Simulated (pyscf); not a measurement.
One four-centre exchange on the singlet surface with elements of a group swapped. ωB97M-D3(BJ)/def2-TZVP, eV, from the separated reactants. PySCF, gas phase, ωB97X-D3(BJ)/def2-SVP geometries.

| step | barrier | reaction energy | imaginary mode (i cm⁻¹) |
|---|---|---|---|
| `[FH]` + `[F][Ta]([F])([F])([F])[Cl]` → `[F][Ta]([F])([F])([F])[F]` + `[ClH]` | -0.09 | -0.34 | 675 |
| `[FH]` + `[F][Nb]([F])([F])([F])[Cl]` → `[F][Nb]([F])([F])([F])[F]` + `[ClH]` | … | … | 687 |

Task: What belongs in the gaps?

Result: 
- `[FH]` + `[F][Nb]([F])([F])([F])[Cl]` → `[F][Nb]([F])([F])([F])[F]` + `[ClH]`, barrier: 0.03
- `[FH]` + `[F][Nb]([F])([F])([F])[Cl]` → `[F][Nb]([F])([F])([F])[F]` + `[ClH]`, reaction energy: -0.32

Row 1: On the reactant side the descent ends in an adduct with a F–Ta contact, 0.46 eV under the separated species and 0.35 eV under the saddle at ωB97X-D3(BJ)/def2-TZVP. On the product side the descent ends in an adduct with a Cl–Ta contact, 0.46 eV under the separated species and 0.51 eV under the saddle at ωB97X-D3(BJ)/def2-TZVP. Row 2: On the reactant side the descent ends in an adduct with a F–Nb contact, 0.39 eV under the separated species and 0.40 eV under the saddle at ωB97X-D3(BJ)/def2-TZVP. On the product side the descent ends in an adduct with a Cl–Nb contact, 0.36 eV under the separated species and 0.56 eV under the saddle at ωB97X-D3(BJ)/def2-TZVP. Each row is the saddle that its search found. Elements past Kr carry the def2 core potentials, without spin-orbit coupling.
